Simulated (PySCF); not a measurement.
**BOF (fluoro(oxo)borane): wB97X-V/STO-3G**

What is the vertical singlet–triplet gap of BOF (fluoro(oxo)borane) at wB97X-V/STO-3G? 

The calculation is run with PySCF 2.14.0.

11 further runs of the same task are left out: 5 that didn't finish, 6 set aside as unsound or not needed.

### 1 The structure to begin with

The species is BOF (3 atoms), meant as a singlet with charge 0. As SMILES, `O=BF`. The coordinates come from a PBE0-D4/def2-TZVP relaxation.

Bond lengths: O1–B2 1.206 Å, B2–F3 1.282 Å. Angles: O1–B2–F3 180.0°.

### 2 The energy at wB97X-V/STO-3G

File job.py:

```python
# O=BF
from pyscf import gto, dft

system = gto.Mole()
system.atom = '''
O      1.857790    -1.067884     0.906880
B      0.038361    -0.021921     0.018708
F     -1.896151     1.089994    -0.925588
'''
system.spin = 0
system.unit = 'bohr'
system.basis = 'sto-3g'
system.max_memory = 1860
system.verbose = 3
system.build()

myscf = dft.RKS(system, xc='wb97x-v')
myscf.nlcgrids.level = 1
myscf.conv_tol = 1e-10
myscf.grids.level = 5
myscf.kernel()
if not myscf.converged:
    myscf = myscf.newton().run(myscf.mo_coeff, myscf.mo_occ)

e_final = myscf.e_tot
print('E = %.10f Eh' % e_final)
```

Started as:

```bash
$ OMP_NUM_THREADS=1 python job.py
```

The log of the run:

```text
converged SCF energy = -197.147555096497
E = -197.1475550965 Eh
```

It took 15 s on 1 thread of Intel Xeon Platinum 8259CL at 2.50GHz (Skylake/Cascade Lake), shared host; peak memory 0.18 GiB.

### 3 The triplet, same level

File input.py:

```python
from pyscf import gto, dft

system = gto.Mole()
system.atom = '''
O    0.983100  -0.565100   0.479900
B    0.020300  -0.011600   0.009900
F   -1.003400   0.576800  -0.489800
'''
system.max_memory = 1860
system.basis = 'sto-3g'
system.spin = 2
system.charge = 0
system.verbose = 3
system.build()

ks = dft.UKS(system, xc='wb97x-v')
ks.nlcgrids.level = 1
ks.conv_tol = 1e-10
ks.grids.level = 5
ks.kernel()
if not ks.converged:
    ks = ks.newton().run(ks.mo_coeff, ks.mo_occ)

e_final = ks.e_tot
print(f'total energy: {e_final:.8f} hartree')
```

Started as:

```bash
$ OMP_NUM_THREADS=1 python input.py
```

The log of the run:

```text
WARN: HOMO 0.162580356685311 >= LUMO -0.439325144321289

WARN: HOMO 0.0628558200337476 >= LUMO 0.014025945989059

WARN: HOMO 0.0584959344626312 >= LUMO -0.0118825265165692

WARN: HOMO 0.0638199100872194 >= LUMO -0.0242683575100668

WARN: HOMO 0.0640685314632222 >= LUMO -0.019415783780337

WARN: HOMO 0.06420971174685 >= LUMO -0.0193791049587144

WARN: HOMO 0.0641687513427089 >= LUMO -0.0193165548712741

WARN: HOMO 0.064169198462645 >= LUMO -0.0193692081652881

WARN: HOMO 0.0641719957810414 >= LUMO -0.0193586954437062

WARN: HOMO 0.0641536680765942 >= LUMO -0.0193974301161572

WARN: HOMO 0.0641651946892841 >= LUMO -0.0194140196056454

WARN: HOMO 0.0641616790487139 >= LUMO -0.0194151214974854

WARN: HOMO 0.0641616454997963 >= LUMO -0.0194148398461997

WARN: HOMO 0.0641618766792781 >= LUMO -0.0194161588857593

WARN: HOMO 0.0641619306396263 >= LUMO -0.0194153638921424

WARN: HOMO 0.0641616439012573 >= LUMO -0.0194155721784732

WARN: HOMO 0.0641617115037795 >= LUMO -0.0194160071206075

converged SCF energy = -196.763009939683  <S^2> = 2.0066078  2S+1 = 3.004402
total energy: -196.76300994 hartree
```

Run time: 26 s. Hardware: 1 thread of Intel Xeon Platinum 8259CL at 2.50GHz (Skylake/Cascade Lake), shared host; peak memory 0.19 GiB.

### 4 Results

At wB97X-V/STO-3G:

| quantity | value |
| --- | --- |
| singlet: total energy | -197.14756 Eh |
| singlet: dipole moment | 1.54 D |
| singlet: HOMO energy | -8.83 eV |
| singlet: LUMO energy | 8.38 eV |
| singlet: HOMO–LUMO gap | 17.22 eV |
| triplet: total energy | -196.76301 Eh |
| triplet: dipole moment | 0.35 D |
| triplet: ⟨S²⟩ | 2.007 |
| vertical energy of the triplet above the singlet | 10.464 eV |

In words: At this shape the triplet lies 10.46 eV (1010 kJ/mol) above the singlet. In a minimal basis such a difference can be off by several eV, whatever the method.
